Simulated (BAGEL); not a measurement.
**C2H5Al (SMILES C=[CH][AlH2]): a chain of runs**

Aim: the energy (HF/cc-pVDZ), then the energy (NEVPT2(2,2)/cc-pVDZ), then a single-point energy (CASPT2(2,2)/cc-pVDZ) of C2H5Al. 

The calculation is run with BAGEL 1.2.2.

2 further runs of the same task are left out: 2 set aside as unsound or not needed.

## Step 1: Starting point

C2H5Al: 8 atoms, total charge 0, spin state singlet. SMILES: `C=[CH][AlH2]`. Geometry: relaxed at PBE0-D4/def2-TZVP.

Bond lengths: C1–C2 1.337 Å, C2–Al3 1.938 Å, C1–H4 1.089 Å, C1–H5 1.089 Å, C2–H6 1.090 Å, Al3–H7 1.588 Å, Al3–H8 1.588 Å. Angles: C1–C2–Al3 119.6°, C1–C2–H6 116.7°, Al3–C2–H6 123.7°, C2–C1–H4 121.7°, C2–C1–H5 123.0°, C2–Al3–H7 122.1°, C2–Al3–H8 116.8°, H4–C1–H5 115.3°, H7–Al3–H8 121.2°.

## Step 2: The energy at HF/cc-pVDZ (density fitting with svp-jkfit) (run 1)

Contents of input.json:

```json
{ "bagel" : [

{
  "title" : "molecule",
  "basis" : "cc-pvdz.json",
  "df_basis" : "svp-jkfit",
  "angstrom" : "true",
  "geometry" : [
    { "atom" : "C", "xyz" : [      -1.029896,       0.829206,      -0.356998 ] },
    { "atom" : "C", "xyz" : [       0.199004,       0.651006,       0.138102 ] },
    { "atom" : "Al", "xyz" : [       0.930804,      -1.139294,       0.262002 ] },
    { "atom" : "H", "xyz" : [      -1.636896,      -0.008594,      -0.695498 ] },
    { "atom" : "H", "xyz" : [      -1.494996,       1.809306,      -0.451898 ] },
    { "atom" : "H", "xyz" : [       0.735600,       1.546100,       0.452700 ] },
    { "atom" : "H", "xyz" : [       2.384004,      -1.417894,       0.837702 ] },
    { "atom" : "H", "xyz" : [       0.004404,      -2.326994,      -0.241898 ] }
  ]
},

{
  "title" : "hf",
  "charge" : 0
},

{
  "title" : "print",
  "file" : "orbitals.molden",
  "orbitals" : "true"
}

]}
```

The basis set cc-pVDZ is read from a file made from the Basis Set Exchange's data (not shown).

The run is started by

```console
$ BAGEL_NUM_THREADS=1 BAGEL input.json > input.out
```

The log of the run:

```text
* using 1 threads per process

  ===============================================================
  ===============================================================

  *** Geometry ***

  { "atom" : "C", "xyz" : [     -1.946221,      1.566972,     -0.674628 ] },
  { "atom" : "C", "xyz" : [      0.376063,      1.230223,      0.260975 ] },
  { "atom" : "Al", "xyz" : [      1.758965,     -2.152954,      0.495112 ] },
  { "atom" : "H", "xyz" : [     -3.093285,     -0.016240,     -1.314301 ] },
  { "atom" : "H", "xyz" : [     -2.825133,      3.419093,     -0.853963 ] },
  { "atom" : "H", "xyz" : [      1.390083,      2.921706,      0.855479 ] },
  { "atom" : "H", "xyz" : [      4.505115,     -2.679431,      1.583027 ] },
  { "atom" : "H", "xyz" : [      0.008322,     -4.397381,     -0.457121 ] },

  Number of auxiliary basis functions:      368

  Since a DF basis is specified, we compute 2- and 3-index integrals:
    o Being stored without compression. Storage requirement is 0.015 GB

  Number of basis functions:       71
  Number of electrons      :       30

    * METHOD: MOLECULE                             0.10

  *** RHF ***

  === Nuclear Repulsion ===
    84.0797507602

      * DIIS with orbital gradients will be used.

  === RHF iteration (cc-pvdz.json) ===
      0       -320.42730901          0.01444808           0.02
      1       -320.51338982          0.00622723           0.02
      2       -320.52732028          0.00141407           0.02
      3       -320.52837015          0.00018083           0.02
      4       -320.52838379          0.00008168           0.02
      5       -320.52838697          0.00001960           0.02
      6       -320.52838730          0.00000671           0.02
      7       -320.52838735          0.00000192           0.02
      8       -320.52838735          0.00000040           0.02
      9       -320.52838735          0.00000014           0.02
     10       -320.52838735          0.00000005           0.02
     11       -320.52838735          0.00000002           0.02
     12       -320.52838735          0.00000000           0.02
    * SCF iteration converged.

    * Permanent dipole moment:
           (    0.182984,    -0.299501,     0.046489) a.u.

    * METHOD: HF                                   0.36

    * METHOD: PRINT                                0.01

  ===============================================================
```

Wall time 0.62 s (1 thread of Arm Neoverse V2, shared host); peak memory 0.18 GiB.

## Step 3: A single-point energy at NEVPT2(2,2)/cc-pVDZ (density fitting with svp-jkfit) (run 2)

Contents of nevpt2.json:

```json
{ "bagel" : [

{
  "title" : "molecule",
  "basis" : "cc-pvdz.json",
  "df_basis" : "svp-jkfit",
  "angstrom" : "true",
  "geometry" : [
    { "atom" : "C", "xyz" : [      -1.029896,       0.829206,      -0.356998 ] },
    { "atom" : "C", "xyz" : [       0.199004,       0.651006,       0.138102 ] },
    { "atom" : "Al", "xyz" : [       0.930804,      -1.139294,       0.262002 ] },
    { "atom" : "H", "xyz" : [      -1.636896,      -0.008594,      -0.695498 ] },
    { "atom" : "H", "xyz" : [      -1.494996,       1.809306,      -0.451898 ] },
    { "atom" : "H", "xyz" : [       0.735600,       1.546100,       0.452700 ] },
    { "atom" : "H", "xyz" : [       2.384004,      -1.417894,       0.837702 ] },
    { "atom" : "H", "xyz" : [       0.004404,      -2.326994,      -0.241898 ] }
  ]
},

{
  "title" : "hf"
},

{
  "title" : "nevpt2",
  "nstate" : 1,
  "nact" : 2,
  "nclosed" : 14,
  "active" : [9, 21],
  "maxiter" : 200,
  "natocc" : "true",
  "ncore" : 7
},

{
  "title" : "print",
  "file" : "orbitals.molden",
  "orbitals" : "true"
}

]}
```

The basis set cc-pVDZ is read from a file made from the Basis Set Exchange's data (not shown).

The run is started by

```console
$ BAGEL_NUM_THREADS=1 BAGEL nevpt2.json > nevpt2.out
```

The log of the run:

```text
* using 1 threads per process

  ===============================================================
  ===============================================================

  *** Geometry ***

  { "atom" : "C", "xyz" : [     -1.946221,      1.566972,     -0.674628 ] },
  { "atom" : "C", "xyz" : [      0.376063,      1.230223,      0.260975 ] },
  { "atom" : "Al", "xyz" : [      1.758965,     -2.152954,      0.495112 ] },
[... 4 lines of this table left out ...]
  { "atom" : "H", "xyz" : [      0.008322,     -4.397381,     -0.457121 ] },

  Number of auxiliary basis functions:      368

  Since a DF basis is specified, we compute 2- and 3-index integrals:
    o Being stored without compression. Storage requirement is 0.015 GB

  Number of basis functions:       71
  Number of electrons      :       30

    * METHOD: MOLECULE                             0.10

  *** RHF ***

  === Nuclear Repulsion ===
    84.0797507602

      * DIIS with orbital gradients will be used.

  === RHF iteration (cc-pvdz.json) ===
      0       -320.42730901          0.01444808           0.02
      1       -320.51338982          0.00622723           0.02
      2       -320.52732028          0.00141407           0.02
[... 9 lines of this table left out ...]
     12       -320.52838735          0.00000000           0.02
    * SCF iteration converged.

    * Permanent dipole moment:
           (    0.182984,    -0.299501,     0.046489) a.u.

    * METHOD: HF                                   0.37

    * freezing 7 orbitals
  ---------------------------
      CASSCF calculation
  ---------------------------

    ==== Active orbitals : =====
         Orbital 9
         Orbital 21
    ============================

    * nstate   :      1
    * nclosed  :     14
    * nact     :      2
    * nvirt    :     55
  === CASSCF iteration (cc-pvdz.json) ===

    * Using the second-order algorithm

      0  0      -320.52846304     3.13e-05      0.01

      1  0      -320.52858622     4.74e-05      0.12
[... 21 lines of this table left out ...]
     12  0      -320.54380765     8.73e-09      0.13

    * Second-order optimization converged. *

     guess   0:   closed 1.                   open ..

  === FCI iteration ===

      0  0      -320.52821578     8.42e-02      0.00
      1  0      -320.54380481     8.67e-04      0.00
      2  0 *    -320.54380765     5.94e-16      0.00

     * ci vector, state   0, <S^2> = 0.0000
       2.     0.9957437148
       .2    -0.0921653646

  === DF-NEVPT2 calculation ===

    * 3-index integral transformation done
    * assembly done

      NEVPT2 correlation energy:   -0.3174909170      0.07

          (+0)     -0.2663775141
          (+0)'    -0.0140020302
          (+1)     -0.0040560740
          (+1)'    -0.0000000000
          (+2)     -0.0001433317
          (-1)     -0.0232992247
          (-1)'     0.0000000000
          (-2)     -0.0096127424

      NEVPT2 total energy:       -320.8612985707

    * METHOD: NEVPT2                               1.93

    * METHOD: PRINT                                0.01

  ===============================================================
```

Run time: 2.6 s. Hardware: 1 thread of Arm Neoverse V2, shared host; peak memory 0.18 GiB.

## Step 4: A single-point energy at CASPT2(2,2)/cc-pVDZ (density fitting with svp-jkfit) (run 3)

Contents of caspt2.json:

```json
{ "bagel": [

{
  "title": "molecule",
  "basis": "cc-pvdz.json",
  "df_basis": "svp-jkfit",
  "angstrom": true,
  "geometry": [
    { "atom": "C", "xyz": [      -1.029896,       0.829206,      -0.356998 ] },
    { "atom": "C", "xyz": [       0.199004,       0.651006,       0.138102 ] },
    { "atom": "Al", "xyz": [       0.930804,      -1.139294,       0.262002 ] },
    { "atom": "H", "xyz": [      -1.636896,      -0.008594,      -0.695498 ] },
    { "atom": "H", "xyz": [      -1.494996,       1.809306,      -0.451898 ] },
    { "atom": "H", "xyz": [       0.735600,       1.546100,       0.452700 ] },
    { "atom": "H", "xyz": [       2.384004,      -1.417894,       0.837702 ] },
    { "atom": "H", "xyz": [       0.004404,      -2.326994,      -0.241898 ] }
  ]
},

{ "title": "hf" },

{ "title": "casscf", "nstate": 1, "nact": 2, "nclosed": 14, "nspin": 0, "active": [9, 21], "maxiter": 200, "natocc": true },

{ "title": "print", "file": "orbitals.molden", "orbitals": true },

{ "title": "smith", "method": "caspt2", "ms": true, "xms": true, "sssr": true, "shift": 0.2, "shift_imag": true, "ncore": 7 }

]}
```

The basis set cc-pVDZ is read from a file made from the Basis Set Exchange's data (not shown).

The run is started by

```console
$ BAGEL_NUM_THREADS=1 BAGEL caspt2.json > caspt2.out
```

The log of the run:

```text
* using 1 threads per process

  ===============================================================
  ===============================================================

  *** Geometry ***

  { "atom" : "C", "xyz" : [     -1.946221,      1.566972,     -0.674628 ] },
  { "atom" : "C", "xyz" : [      0.376063,      1.230223,      0.260975 ] },
  { "atom" : "Al", "xyz" : [      1.758965,     -2.152954,      0.495112 ] },
[... 4 lines of this table left out ...]
  { "atom" : "H", "xyz" : [      0.008322,     -4.397381,     -0.457121 ] },

  Number of auxiliary basis functions:      368

  Since a DF basis is specified, we compute 2- and 3-index integrals:
    o Being stored without compression. Storage requirement is 0.015 GB

  Number of basis functions:       71
  Number of electrons      :       30

    * METHOD: MOLECULE                             0.11

  *** RHF ***

  === Nuclear Repulsion ===
    84.0797507602

      * DIIS with orbital gradients will be used.

[... 6 lines left out ...]
    * SCF iteration converged.
[... 1 line left out ...]
    * Permanent dipole moment:
[... 27 lines left out ...]
    * Second-order optimization converged. *
[... 9 lines left out ...]
     * ci vector, state   0, <S^2> = 0.0000
[... 16 lines left out ...]
    * Zeroth order energy : state  0       -1.2565025748
[... 3 lines left out ...]
      -------------------------------------------  CASPT2 iteration  ---------------------------------------------------
       #      aibj      arbs      arbi      airj      risj      airs      arst      rist         Etot      error   time
      ------------------------------------------------------------------------------------------------------------------

       0  -0.26538  -0.01155  -0.02392  -0.00454  -0.00021  -0.01195  -0.00000  -0.00000   -0.3175459  0.0021195   0.03
       1  -0.26571  -0.01163  -0.02404  -0.00470  -0.00023  -0.01233  -0.00000  -0.00000   -0.3186410  0.0003619   0.03
       2  -0.26574  -0.01163  -0.02404  -0.00470  -0.00023  -0.01234  -0.00000  -0.00000   -0.3186821  0.0000752   0.03
       3  -0.26574  -0.01163  -0.02404  -0.00471  -0.00023  -0.01234  -0.00000  -0.00000   -0.3186835  0.0000167   0.03
       4  -0.26574  -0.01163  -0.02404  -0.00471  -0.00023  -0.01234  -0.00000  -0.00000   -0.3186836  0.0000043   0.03
       5  -0.26574  -0.01163  -0.02404  -0.00471  -0.00023  -0.01234  -0.00000   0.00000   -0.3186836  0.0000009   0.03

      ------------------------------------------------------------------------------------------------------------------

    * CASPT2 energy : state  0     -320.8649001731
        w/o shift correction       -320.8624912199
        reference weight              0.8868602864

    * METHOD: SMITH                                0.25

  ===============================================================
```

Wall time 2.6 s (1 thread of Arm Neoverse V2, shared host); peak memory 0.18 GiB.

## Step 5: Results

| quantity | value |
| --- | --- |
| run 1, HF/cc-pVDZ: total energy | -320.52839 Eh |
| run 1, HF/cc-pVDZ: dipole moment | 0.90 D |
| run 1, HF/cc-pVDZ: HOMO energy | -10.32 eV |
| run 1, HF/cc-pVDZ: LUMO energy | 1.28 eV |
| run 1, HF/cc-pVDZ: HOMO–LUMO gap | 11.60 eV |
| run 2, NEVPT2(2,2)/cc-pVDZ: total energy | -320.86130 Eh |
| run 3, CASPT2(2,2)/cc-pVDZ: total energy | -320.86490 Eh |
